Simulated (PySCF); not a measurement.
Estimate the missing entries of this data sheet.

Compound: C4H7F.
SMILES: `C1CC1CF`

Conformer (atom-mapped SMILES and torsion angles): `[F:1][CH2:2][CH:3]1[CH2:4][CH2:5]1`: F1–C2–C3–C4 -150°.

| property | level | value |
| --- | --- | --- |
| point group | PBE0-D3(BJ)/def2-SVP | ? |
| rotational constants A, B, C | PBE0-D3(BJ)/def2-SVP | ? |
| dipole moment | CAM-B3LYP/def2-SVPD | 2.00 D |
| HOMO energy | CAM-B3LYP/def2-SVPD | ? |
| LUMO energy | CAM-B3LYP/def2-SVPD | 1.50 eV |
| lowest singlet excitation | TDDFT CAM-B3LYP/def2-SVPD | ? |
| strongest line among the 10 lowest singlet transitions | TDDFT CAM-B3LYP/def2-SVPD | S10 at 9.74 eV (127 nm, f = 0.066) |
| lowest triplet excitation (Tamm–Dancoff) | TDA CAM-B3LYP/def2-SVPD | 8.12 eV |
| static isotropic polarisability | CAM-B3LYP/def2-SVPD | 47.9 au |
| vertical ionisation energy | ΔSCF CAM-B3LYP/def2-SVPD | ? |
| electronic spatial extent ⟨r²⟩ about the centre of nuclear charge | CAM-B3LYP/def2-SVPD | 453 bohr² |
| 13C chemical shifts (computed TMS as zero) by class | GIAO PBE0/pcSseg-1 | 89.2 (1 C), 12.8 (1 C), 4.4 (2 C) ppm |
| 1H chemical shifts (computed TMS as zero) by class | GIAO PBE0/pcSseg-1 | ? |
| isotropic shieldings of nuclei other than C and H, by class | GIAO PBE0/pcSseg-1 | 408 (1 F) ppm |
| largest of the computed one-bond spin–spin couplings (means over like bonds) | B3LYP/pcJ-1, spin–dipole term left out for some pairs | ? |
| core binding energies | ΔSCF SCAN, pcX-2 on the ionised atom, pcseg-1 elsewhere, spin-free X2C | C1s 290.9, C1s 290.9 (×2), C1s 293.1, F1s 692.2 eV |

Gas-phase values; electronic properties from PySCF, density fitting. Isolated species at its PBE0-D3(BJ)/def2-SVP geometry (one conformer only). NMR classes are plain means over equivalent atoms (diastereotopic ones count apart unless rotation or inversion swaps them), as if these changed places fast; in this geometry the members of some classes differ.

(1) The point group?

(2) The vertical ionisation energy?

(3) The 1H chemical shifts (computed TMS as zero) by class?

(4) The largest of the computed one-bond spin–spin couplings (means over like bonds)?

(5) What is the lowest singlet excitation?

(6) Give the HOMO energy.

(7) The rotational constants A, B, C?

## Answers

(1) C1.

(2) 10.86 eV.

(3) 4.09 (2 H), 1.05 (1 H), 0.56 (2 H), 0.21 (2 H) ppm.

(4) 19F–13C -238.5, 13C–1H +171.4 (×2), 13C–1H +167.8 (×2), 13C–1H +167.1, 13C–1H +152.2 (×2), 13C–13C +52.2, 13C–13C +16.1, 13C–13C +14.8 (×2) Hz.

(5) 8.31 eV (149 nm, f = 0.010).

(6) -9.92 eV.

(7) 12.857, 3.188, 2.869 GHz.

The ΔSCF ionisation energy exceeds −ε(HOMO) by 0.94 eV with CAM-B3LYP. No computed singlet falls in the visible range (750 to 380 nm, 1.65 to 3.26 eV); S1 lies 5.05 eV above its blue end. A dipole of 2.00 D is allowed in C1, and pure rotational transitions are dipole-allowed.

Timing: 5 timed runs behind this (inputs of 12 atoms) needed 11 to 96 s of wall time each (median 32 s), on one thread of Arm Neoverse V1. Of these: PBE0/pcSseg-1 NMR shielding, 11 s; B3LYP/pcJ-1 indirect spin-spin coupling, 19 s; PBE0-D3(BJ)/def2-SVP geometry optimisation, 32 s; TDDFT CAM-B3LYP/def2-SVPD, 96 s. The times give a sense of scale, and aren't a controlled comparison. The hosts were shared with other jobs, which can slow a run.
